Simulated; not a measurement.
Solid iodine was calculated with revPBE (PAW).

Run with plane-wave cutoff 520 eV, 8×8×4 k mesh (along the axes of the cell as run), Fermi–Dirac smearing 0.01 eV, scalar-relativistic PAW data made under PBE.

Cell (relaxed at this level):

```
I
1.0
    2.46235    -6.18675     0.00000
    2.46235     6.18675     0.00000
    0.00000     0.00000     9.88338
I
4
Direct
  0.85331   0.85331   0.87899
  0.64669   0.64669   0.37899
  0.35331   0.35331   0.62101
  0.14669   0.14669   0.12101
```

Question: What does this level give for the band gap?

Answer: 
band gap: 1.20 eV

Note: revPBE has no dispersion term and hardly binds the layers of iodine molecules. In the relaxed cell they lie about 6.19 Å apart, far more than in real solid iodine, so the gap is that of nearly separate layers and not of the crystal at its measured volume.

Spin–orbit coupling is not included; with these elements it can move the gap by several tenths of an eV or more.

The computed numbers hold no vibrational or temperature effects.

The result took around 40 core-minutes (rough).
